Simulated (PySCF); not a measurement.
Constitutional and geometric isomers with formula C4H6. All species are isolated molecules in the gas phase. One relaxed conformer stands for each flexible species; it need not be the lowest. Strings in code marks are SMILES.

All values below come from TPSSh-D3(BJ)/def2-TZVP // B3LYP-D3(BJ)/def2-TZVP run with PySCF. All candidates: neutral, multiplicity 1. Delta-SCF ions had no search for a lower state. Excitations are Tamm–Dancoff values on a coarser integration grid. The basis has no diffuse functions, so Rydberg states are missing or too high.

```
Item                                      Result
--------------------------------------  --------
HOMO                                    -6.57 eV
S1 excitation (TDA)                      5.78 eV
vertical ionisation energy (Delta-SCF)   9.29 eV
```

Task: Identify which member has these values.
(A) `C=C1CC1`
(B) `CC1C=C1`
(C) `C=CC=C` (C–C–C–C torsion 180°)
(D) `C=C=CC`

Result: D, `C=C=CC`. The others give `CC1C=C1`: -6.55 eV, 6.23 eV, 9.39 eV; `C=C1CC1`: -6.76 eV, 6.62 eV, 9.58 eV; `C=CC=C` (C–C–C–C torsion 180°): -6.20 eV, 6.35 eV, 8.77 eV
